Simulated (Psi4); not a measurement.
# C3HF3 (3,3,3-trifluoroprop-1-yne) at r2SCAN/cc-pVDZ

Aim: the vertical ionisation energy of C3HF3 (3,3,3-trifluoroprop-1-yne) at r2SCAN/cc-pVDZ, from 2 runs. 

The calculation is run with Psi4 1.11.

4 further runs of the same task are left out: 4 that didn't finish. Runs told in other sessions of the task aren't counted.

## 1. The molecule

The species is C3HF3 (7 atoms), meant as a singlet with charge 0. SMILES: `C#CC(F)(F)F`. Geometry: relaxed at PBE0-D4/def2-TZVP.

Bond lengths: C1–C2 1.195 Å, C2–C3 1.461 Å, C3–F4 1.335 Å, C3–F5 1.335 Å, C3–F6 1.335 Å, C1–H7 1.066 Å. Angles: C1–C2–C3 180.0°, C2–C3–F4 111.2°, C2–C3–F5 111.2°, C2–C3–F6 111.2°, F4–C3–F5 107.7°, F4–C3–F6 107.7°, F5–C3–F6 107.7°, C2–C1–H7 180.0°.

## 2. Energy and forces at r2SCAN/cc-pVDZ

Input file calc.py:

```python
import psi4

psi4.set_memory(2200000000)
psi4.set_num_threads(1)
psi4.core.set_output_file('c3hf3.out', False)

mol = psi4.geometry("""
0 1
C      2.34348716    -2.31361059     0.10746872
C      0.73672863    -0.72728000     0.03369382
C     -1.22732043     1.21167349    -0.05629494
F     -3.45785866     0.22174046    -0.69609952
F     -0.66833944     2.99863631    -1.74712739
F     -1.50229447     2.33628731     2.18518480
H      3.77561611    -3.72744699     0.17317450
units bohr
symmetry c1
no_reorient
no_com
""")

options = {'puream': True, 'e_convergence': 1e-09, 'd_convergence': 1e-08, 'scf_type': 'pk', 'dft_radial_points': 99, 'dft_spherical_points': 590}
psi4.set_options(options)

energy_value = psi4.gradient('r2scan/cc-pVDZ', molecule=mol)
print('gradient / Eh bohr^-1')
print(energy_value.np.round(6))
```

Run with:

```bash
python calc.py
```

c3hf3.out, shortened:

```text
[...]
  Running in c1 symmetry.
[...]
  Nuclear repulsion =  231.021486260133770
[...]
  Multiplicity = 1
[...]
  Nalpha       = 23
  Nbeta        = 23
[...]
    Number of basis functions: 89
[...]
   @RKS iter   1:  -414.01911745163426   -1.94325e-01   6.76623e-03 ADIIS/DIIS
[...]
   @RKS iter  11:  -414.20419364598979   -3.41061e-13   2.05600e-09 DIIS
[...]
    Orbital Energies [Eh]
    ---------------------
    Doubly Occupied:
       1A    -24.541834     2A    -24.541801     3A    -24.541801
       4A    -10.315818     5A    -10.090658     6A    -10.083436
       7A     -1.289206     8A     -1.197381     9A     -1.197381
      10A     -0.777310    11A     -0.693710    12A     -0.597262
      13A     -0.562675    14A     -0.562674    15A     -0.516695
      16A     -0.429414    17A     -0.429414    18A     -0.393447
      19A     -0.393447    20A     -0.382187    21A     -0.367866
      22A     -0.296881    23A     -0.296880
[...]
  @RKS Final Energy:  -414.20419364598979
   => Energetics <=
    Nuclear Repulsion Energy =            231.0214862601337700
    One-Electron Energy =               -1030.4717530312454983
    Two-Electron Energy =                 433.0878955345898476
    DFT Exchange-Correlation Energy =     -47.8418224094679161
    Empirical Dispersion Energy =           0.0000000000000000
    VV10 Nonlocal Energy =                  0.0000000000000000
    Total Energy =                       -414.2041936459897897
[...]
 Multipole Moments:
 ------------------------------------------------------------------------------------
     Multipole            Electronic (a.u.)      Nuclear  (a.u.)        Total (a.u.)
 ------------------------------------------------------------------------------------
 L = 1.  Multiply by 2.5417464519 to convert [e a0] to [Debye]
 Dipole X            :         36.3522979          -35.7634449            0.5888531
 Dipole Y            :        -35.8885666           35.3072271           -0.5813395
 Dipole Z            :          1.6670036           -1.6399989            0.0270047
 Magnitude           :                                                    0.8279087
[...]
  -Total Gradient:
     Atom            X                  Y                   Z
    ------   -----------------  -----------------  -----------------
       1       -0.020718982273     0.020453539105    -0.000949939704
       2        0.023780566601    -0.023476403006     0.001091564808
       3       -0.007393149231     0.007300787404    -0.000337418363
       4        0.010604010720     0.004959232213     0.003090879704
       5       -0.002882092199    -0.008464903668     0.008158409150
       6        0.001150327670    -0.005255137997    -0.010847121868
       7       -0.004531709522     0.004474660673    -0.000208011792
[...]
```

On the terminal:

```text
gradient / Eh bohr^-1
[[-0.020719  0.020454 -0.00095 ]
 [ 0.023781 -0.023476  0.001092]
 [-0.007393  0.007301 -0.000337]
 [ 0.010604  0.004959  0.003091]
 [-0.002882 -0.008465  0.008158]
 [ 0.00115  -0.005255 -0.010847]
 [-0.004532  0.004475 -0.000208]]
```

Wall time 40 s (1 thread of Intel Xeon Platinum 8488C (Sapphire Rapids), shared host); peak memory 1.4 GiB.

## 3. The doublet cation, same level

Input file c3hf3.in:

```
memory 2.2 GB

molecule {
  1 2
  C      1.240120    -1.224310     0.056870
  C      0.389860    -0.384860     0.017830
  C     -0.649470     0.641190    -0.029790
  F     -1.829820     0.117340    -0.368360
  F     -0.353670     1.586810    -0.924540
  F     -0.794980     1.236310     1.156350
  H      1.997970    -1.972480     0.091640
  units angstrom
  symmetry c1
}

set reference uks
set puream true
set e_convergence 1e-09
set d_convergence 1e-08
set scf_type pk
set dft_radial_points 99
set dft_spherical_points 590
set maxiter 100

energy_value, wavefunction = gradient("r2scan/cc-pVDZ", return_wfn=True)
oeprop(wavefunction, "LOWDIN_CHARGES", "DIPOLE", "MAYER_INDICES")
```

Run with:

```bash
psi4 -i c3hf3.in -o c3hf3.out -n 1
```

c3hf3.out, shortened:

```text
[...]
  Running in c1 symmetry.
[...]
  Nuclear repulsion =  231.021486174478355
[...]
  Multiplicity = 2
[...]
  Nalpha       = 23
  Nbeta        = 22
[...]
    Number of basis functions: 89
[...]
   @UKS iter   1:  -413.48515110432066    3.39642e-01   6.46743e-03 ADIIS/DIIS
[...]
   @UKS iter  36:  -413.77417609983644   -1.21872e-10   4.70365e-09 DIIS
[...]
   @S^2 Observed:                7.532226450E-01
[...]
  @UKS Final Energy:  -413.77417609983644
   => Energetics <=
    Nuclear Repulsion Energy =            231.0214861744783548
    One-Electron Energy =               -1018.6447967020974374
    Two-Electron Energy =                 421.3157631290780500
    DFT Exchange-Correlation Energy =     -47.4666287012953916
    Empirical Dispersion Energy =           0.0000000000000000
    VV10 Nonlocal Energy =                  0.0000000000000000
    Total Energy =                       -413.7741760998364384
  UHF NO Occupations:
  HONO-2 :   21  A 1.9994949
  HONO-1 :   22  A 1.9992230
[...]
  -Total Gradient:
     Atom            X                  Y                   Z
    ------   -----------------  -----------------  -----------------
       1       -0.076220894657     0.075205566925    -0.003618401201
       2        0.079566440175    -0.079845799513     0.000221958670
       3        0.040956339224    -0.037181796004     0.010513770356
       4       -0.009727460181     0.009549145236    -0.000711607080
       5       -0.009769264192     0.009504232312    -0.000710928703
       6       -0.012314599922     0.010454771316    -0.005075452513
       7       -0.012422190560     0.012241413461    -0.000630751539
[...]
 Multipole Moments:
 ------------------------------------------------------------------------------------
     Multipole            Electronic (a.u.)      Nuclear  (a.u.)        Total (a.u.)
 ------------------------------------------------------------------------------------
 L = 1.  Multiply by 2.5417464519 to convert [e a0] to [Debye]
 Dipole X            :         -1.5140185            3.8209523            2.3069338
 Dipole Y            :          1.5119162           -3.7721937           -2.2602775
 Dipole Z            :         -0.0236943            0.1752039            0.1515096
 Magnitude           :                                                    3.2332264
[...]
```

Wall time 2.1 min (1 thread of Intel Xeon Platinum 8488C (Sapphire Rapids), shared host); peak memory 1.4 GiB.

## 4. Results

At r2SCAN/cc-pVDZ:

| quantity | value |
| --- | --- |
| singlet C3HF3: total energy | -414.20419 Eh |
| singlet C3HF3: dipole moment | 2.10 D |
| singlet C3HF3: HOMO energy | -8.08 eV |
| singlet C3HF3: LUMO energy | -0.78 eV |
| singlet C3HF3: HOMO–LUMO gap | 7.30 eV |
| singlet C3HF3: largest force on an atom | 1.719 eV/Å |
| doublet cation: total energy | -413.77418 Eh |
| doublet cation: HOMO energy (highest over α and β) | -15.95 eV |
| doublet cation: LUMO energy (lowest over α and β) | -15.14 eV |
| doublet cation: ⟨S²⟩ | 0.753 |
| doublet cation: largest force on an atom | 5.796 eV/Å |
| vertical ionisation energy (to the doublet cation) | 11.701 eV |

**Reading.** Removing an electron at fixed nuclei costs 11.70 eV (270 kcal/mol). The largest force (singlet C3HF3) is 1.72 eV/Å: the shape isn't a stationary point for this species at this level. The negative HOMO energy of the first species, 8.08 eV, lies 3.62 eV below that difference. With no_com the log's rotational constants are taken about the origin, not the centre of mass, so they aren't the molecule's.
